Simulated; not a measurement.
Question: Name a neutral molecule of C, Cl and H with HOMO–LUMO gap (PBE/def2-TZVPP) between 5.05 and 5.35 eV and HOMO energy (B3LYP/def2-TZVPP) between -7.70 and -7.40 eV (PBE0-D4/def2-TZVP geometry).

Answer: `C=C=CCCl` (5.23 eV, -7.49 eV); `C=CCCl` (5.28 eV, -7.68 eV); `ClC1C=CC1` (5.21 eV, -7.45 eV); `C=CC(C)Cl` (5.24 eV, -7.57 eV). Other molecules can fit too; these were computed, each in one conformer that needn't be the lowest.

B3LYP here is the variant with VWN-RPA as its local correlation; programs differ in this.

Wall-clock times of runs on species here: PBE0-D4/def2-TZVP vibrational analysis (3 runs), 64 s to 2.8 min each. They ran on 4 threads of Arm Neoverse V1 (where recorded). Some shared hosts; development build.
